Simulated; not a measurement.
One change: `C=CC(O)=S` becomes `NC(O)=S`.

PBE0-D4/def2-TZVP geometries, multiplicity 1. Each molecule was computed in one conformer, which needn't be the lowest.

```csv
property,`C=CC(O)=S`
LUMO energy (ωB97M-V/def2-TZVPP) / eV,-0.20
LUMO energy (PBE/def2-TZVPP) / eV,-3.14
size of the dipole moment (PBE/def2-TZVPP) / D,1.74
HOMO–LUMO gap (PBE/def2-TZVPP) / eV,2.45
LUMO energy (PBE0/def2-TZVPP) / eV,-2.30
size of the dipole moment (ωB97M-V/def2-TZVPP) / D,1.75
```

**Question.** Give the same properties after the change, and the shifts. (Estimate.)

**Answer.** Computed: 
```csv
property,`NC(O)=S`,shift
LUMO energy (ωB97M-V/def2-TZVPP) / eV,1.90,2.10
LUMO energy (PBE/def2-TZVPP) / eV,-1.25,1.89
size of the dipole moment (PBE/def2-TZVPP) / D,3.27,1.53
HOMO–LUMO gap (PBE/def2-TZVPP) / eV,4.04,1.59
LUMO energy (PBE0/def2-TZVPP) / eV,-0.31,1.99
size of the dipole moment (ωB97M-V/def2-TZVPP) / D,3.31,1.56
```

With PBE0 the HOMO rises by 0.30 eV and the LUMO rises by 1.99 eV, so the gap widens by about 1.69 eV. PBE moves the HOMO by 0.30 eV and ωB97M-V by 0.30 eV. The zero-point energy changes by -41.7 kJ/mol with -6 modes. Dipoles are sizes alone; their direction can turn.

Positive LUMOs are unbound, so they and the gaps depend on the basis.

Wall-clock times of runs on species here (7 to 9 atoms): PBE0-D4/def2-TZVPP single point (2 runs), 2.6 to 4 s each; B97M-V/def2-TZVPP single point (2 runs), 7.5 to 13 s each; PBE0-D4/def2-TZVP relaxation (2 runs), 23 to 32 s each; PBE0-D4/def2-TZVP vibrational analysis (2 runs), 78 s to 3.2 min each. They ran on 2 threads of Arm Neoverse V1 or Arm Neoverse V2. The hosts were shared, and the program was a development build.
